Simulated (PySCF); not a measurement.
**Simulated absorption spectrum**

C₄H₈S.
InChI=1S/C4H8S/c1-5-4-2-3-4/h4H,2-3H2,1H3

Method: PySCF, TDDFT CAM-B3LYP/def2-SVPD, vertical, gas phase, core orbitals frozen in the response. Geometry: PBE0-D3(BJ)/def2-SVP, one conformer, isolated molecule. Torsions of this conformer, `[CH3:1][S:2][CH:3]1[CH2:4][CH2:5]1`: C1–S2–C3–C4 145°.

Computed states:

| state | E (eV) | f |
| --- | --- | --- |
| S1 | 5.53 | 0.0007 |
| S2 | 6.28 | 0.031 |
| S3 | 6.52 | 0.016 |
| S4 | 6.69 | 0.029 |
| S5 | 7.28 | 0.0093 |
| S6 | 7.53 | 0.0092 |
| S7 | 7.83 | 0.014 |
| S8 | 8.01 | 0.082 |
| S9 | 8.03 | 0.020 |
| S10 | 8.14 | 0.063 |

Broadening: Gaussians 0.3 eV wide at half height, area fixed by f = 4.319×10⁻⁹ ∫ε dν̃. The width is an assumption, not a result. The curve ends short of the highest state used, and states not computed would add to its high-energy end.

Q: Give the broadened spectrum and its maxima.

A: 
```json
{"E (eV)": "5.08", "ε (L mol⁻¹ cm⁻¹)": "0"}
{"E (eV)": "5.12", "ε (L mol⁻¹ cm⁻¹)": "0"}
{"E (eV)": "5.17", "ε (L mol⁻¹ cm⁻¹)": "1"}
{"E (eV)": "5.21", "ε (L mol⁻¹ cm⁻¹)": "3"}
{"E (eV)": "5.26", "ε (L mol⁻¹ cm⁻¹)": "7"}
{"E (eV)": "5.30", "ε (L mol⁻¹ cm⁻¹)": "12"}
{"E (eV)": "5.35", "ε (L mol⁻¹ cm⁻¹)": "22"}
{"E (eV)": "5.39", "ε (L mol⁻¹ cm⁻¹)": "33"}
{"E (eV)": "5.44", "ε (L mol⁻¹ cm⁻¹)": "47"}
{"E (eV)": "5.48", "ε (L mol⁻¹ cm⁻¹)": "55"}
{"E (eV)": "5.52", "ε (L mol⁻¹ cm⁻¹)": "59"}
{"E (eV)": "5.57", "ε (L mol⁻¹ cm⁻¹)": "56"}
{"E (eV)": "5.61", "ε (L mol⁻¹ cm⁻¹)": "48"}
{"E (eV)": "5.66", "ε (L mol⁻¹ cm⁻¹)": "35"}
{"E (eV)": "5.70", "ε (L mol⁻¹ cm⁻¹)": "24"}
{"E (eV)": "5.75", "ε (L mol⁻¹ cm⁻¹)": "13"}
{"E (eV)": "5.79", "ε (L mol⁻¹ cm⁻¹)": "9"}
{"E (eV)": "5.84", "ε (L mol⁻¹ cm⁻¹)": "10"}
{"E (eV)": "5.88", "ε (L mol⁻¹ cm⁻¹)": "22"}
{"E (eV)": "5.93", "ε (L mol⁻¹ cm⁻¹)": "65"}
{"E (eV)": "5.97", "ε (L mol⁻¹ cm⁻¹)": "145"}
{"E (eV)": "6.02", "ε (L mol⁻¹ cm⁻¹)": "347"}
{"E (eV)": "6.06", "ε (L mol⁻¹ cm⁻¹)": "626"}
{"E (eV)": "6.11", "ε (L mol⁻¹ cm⁻¹)": "1143"}
{"E (eV)": "6.15", "ε (L mol⁻¹ cm⁻¹)": "1659"}
{"E (eV)": "6.20", "ε (L mol⁻¹ cm⁻¹)": "2318"}
{"E (eV)": "6.24", "ε (L mol⁻¹ cm⁻¹)": "2738"}
{"E (eV)": "6.28", "ε (L mol⁻¹ cm⁻¹)": "2980"}
{"E (eV)": "6.33", "ε (L mol⁻¹ cm⁻¹)": "3018"}
{"E (eV)": "6.37", "ε (L mol⁻¹ cm⁻¹)": "2908"}
{"E (eV)": "6.42", "ε (L mol⁻¹ cm⁻¹)": "2759"}
{"E (eV)": "6.46", "ε (L mol⁻¹ cm⁻¹)": "2731"}
{"E (eV)": "6.51", "ε (L mol⁻¹ cm⁻¹)": "2861"}
{"E (eV)": "6.55", "ε (L mol⁻¹ cm⁻¹)": "3058"}
{"E (eV)": "6.60", "ε (L mol⁻¹ cm⁻¹)": "3300"}
{"E (eV)": "6.64", "ε (L mol⁻¹ cm⁻¹)": "3386"}
{"E (eV)": "6.69", "ε (L mol⁻¹ cm⁻¹)": "3246"}
{"E (eV)": "6.73", "ε (L mol⁻¹ cm⁻¹)": "2912"}
{"E (eV)": "6.78", "ε (L mol⁻¹ cm⁻¹)": "2281"}
{"E (eV)": "6.82", "ε (L mol⁻¹ cm⁻¹)": "1707"}
{"E (eV)": "6.87", "ε (L mol⁻¹ cm⁻¹)": "1052"}
{"E (eV)": "6.91", "ε (L mol⁻¹ cm⁻¹)": "652"}
{"E (eV)": "6.96", "ε (L mol⁻¹ cm⁻¹)": "340"}
{"E (eV)": "7.00", "ε (L mol⁻¹ cm⁻¹)": "228"}
{"E (eV)": "7.04", "ε (L mol⁻¹ cm⁻¹)": "217"}
{"E (eV)": "7.09", "ε (L mol⁻¹ cm⁻¹)": "312"}
{"E (eV)": "7.13", "ε (L mol⁻¹ cm⁻¹)": "448"}
{"E (eV)": "7.18", "ε (L mol⁻¹ cm⁻¹)": "651"}
{"E (eV)": "7.22", "ε (L mol⁻¹ cm⁻¹)": "804"}
{"E (eV)": "7.27", "ε (L mol⁻¹ cm⁻¹)": "941"}
{"E (eV)": "7.31", "ε (L mol⁻¹ cm⁻¹)": "997"}
{"E (eV)": "7.36", "ε (L mol⁻¹ cm⁻¹)": "1018"}
{"E (eV)": "7.40", "ε (L mol⁻¹ cm⁻¹)": "1021"}
{"E (eV)": "7.45", "ε (L mol⁻¹ cm⁻¹)": "1025"}
{"E (eV)": "7.49", "ε (L mol⁻¹ cm⁻¹)": "1026"}
{"E (eV)": "7.54", "ε (L mol⁻¹ cm⁻¹)": "1014"}
```

Maxima: 224 nm (5.53 eV), ε about 59, made up of S1 (100%); 196 nm (6.31 eV), ε about 3000, made up of S2 (88%) and S3 (11%); 187 nm (6.64 eV), ε about 3400, made up of S3 (28%) and S4 (71%); 166 nm (7.48 eV), ε about 1000, made up of S5 (23%) and S6 (74%) (ε in L mol⁻¹ cm⁻¹; maxima over ε = 5, shares over 10%).

Q: Coming from long wavelengths, where does ε first pass 100 L mol⁻¹ cm⁻¹?

A: At about 208 nm (5.95 eV), 0.42 eV above S1.

Q: On this curve, what absorbance would a 10⁻⁴ mol/L sample give at 193 nm over a 1 cm path?

A: 193 nm is 6.424 eV, where ε is about 2800 L mol⁻¹ cm⁻¹, so A = ε c l ≈ 0.28 (Beer–Lambert, with the gas-phase spectrum and the assumed width).

Q: What would ε be at 6.64 eV, the highest of these maxima, with half the width (0.15 eV)?

A: About 4210 L mol⁻¹ cm⁻¹ against 3390, a factor of about 1.2; a lone state at its own centre would give exactly 2.

All these states lie below the vertical ionisation energy of 8.56 eV (ΔSCF).

Time and hardware: the TDDFT CAM-B3LYP/def2-SVPD run behind this (13 atoms in its input) took 44 s of wall time on one thread of Arm Neoverse V1, with a peak memory of 0.91 GiB. The host was shared, so the time is rough.
